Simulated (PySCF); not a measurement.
Isomers of C4H7FO, one GFN2-xTB conformer each. Single-point energies are computed at PBE0/pcSseg-1 (PySCF, gas phase, no added dispersion term), electronic only.

Problem. Rank them by PBE0/pcSseg-1 energy, lowest first (kcal/mol).
A. `[CH3:1][O:2][CH2:3]/[CH:4]=[CH:5]\[F:6]` with C1–O2–C3–C4 70°, O2–C3–C4–C5 -137°
B. `[OH:1][CH2:2][CH2:3]/[CH:4]=[CH:5]\[F:6]` with H–O1–C2–C3 -60°, O1–C2–C3–C4 -178°, C2–C3–C4–C5 -116°
C. `[CH3:1][C:2](=[O:3])[CH2:4][CH2:5][F:6]` with C1–C2–C4–C5 -94°, C2–C4–C5–F6 70°
D. `[CH3:1][CH2:2][CH2:3][C:4](=[O:5])[F:6]` with C1–C2–C3–C4 -71°, C2–C3–C4–O5 -7° (butanoyl fluoride)
E. `[CH3:1][CH:2]([CH3:3])[C:4](=[O:5])[F:6]` with C1–C2–C4–O5 12° (2-methylpropanoyl fluoride)
F. `[CH3:1][CH2:2][C@@H:3]([F:4])[CH:5]=[O:6]` with C1–C2–C3–F4 66°, C2–C3–C5–O6 56°
G. `[CH3:1][C:2]([CH3:3])([F:4])[CH:5]=[O:6]` with C1–C2–C5–O6 68°
H. `[CH3:1][C@@H:2]([CH:3]=[O:4])[CH2:5][F:6]` with C1–C2–C3–O4 -11°, C1–C2–C5–F6 173°

Solution. E (0.0), D (0.3), C (17.2), G (18.5), F (22.9), H (23.7), B (37.6), A (46.5).

As drawn, the lowest has a C=O bond, which the highest lacks; the highest has a C=C bond outside aromatic rings, which the lowest lacks. Neighbours under 2.5 kcal/mol apart (CC(C)C(=O)F and CCCC(=O)F; CC(=O)CCF and CC(C)(F)C=O; CC[C@@H](F)C=O and C[C@@H](C=O)CF) can change places with a better method, another conformer or zero-point energy. GFN2-xTB itself gives, in the same order: 0.0, 0.5, 10.2, 15.9, 19.0, 18.3, 27.7, 30.6. Both levels put the same isomer lowest; measured from each level's own lowest isomer, the values differ by up to 15.9 kcal/mol (COC/C=C\F: 30.6 against 46.5).

Problem. Which frontier levels, dipoles and rotational constants go with these structures?

Solution. 
```
        SMILES  HOMO (eV, PBE0/pcSseg-1)  LUMO (eV)  dipole (D)     A, B, C (MHz)
   CC(C)C(=O)F                     -8.87      -0.37        3.12  4937, 3096, 2222
     CCCC(=O)F                     -8.99      -0.37        3.02  6965, 2204, 1933
     CC(=O)CCF                     -7.33      -0.53        2.30  5597, 2493, 2074
   CC(C)(F)C=O                     -7.68      -1.09        1.42  4697, 2820, 2791
CC[C@@H](F)C=O                     -7.75      -1.14        1.45  5643, 2442, 1818
C[C@@H](C=O)CF                     -7.48      -0.82        2.41  5370, 2524, 1840
     OCC/C=C\F                     -7.33       0.40        1.23  9274, 1554, 1425
     COC/C=C\F                     -7.47       0.26        1.27  7766, 1832, 1755
```

Problem. As an exercise, what shares would exp(−E/RT) give at 2000 K from these electronic energies alone (no entropy, no degeneracies)?

Solution. RT = 3.974 kcal/mol: CC(C)C(=O)F 51.2 %, CCCC(=O)F 47.3 %, CC(=O)CCF 0.7 %, CC(C)(F)C=O 0.5 %, CC[C@@H](F)C=O 0.2 %, C[C@@H](C=O)CF 0.1 %, OCC/C=C\F under 0.1 %, COC/C=C\F under 0.1 %.

Run times: 8 timed runs behind this (PBE0/pcSseg-1 NMR shielding; inputs of 13 atoms) took 9.8 to 36 s of wall time each (median 19 s), on one thread of various Arm Neoverse and Intel Xeon processors (where recorded). Some hosts were shared, so the times are rough.
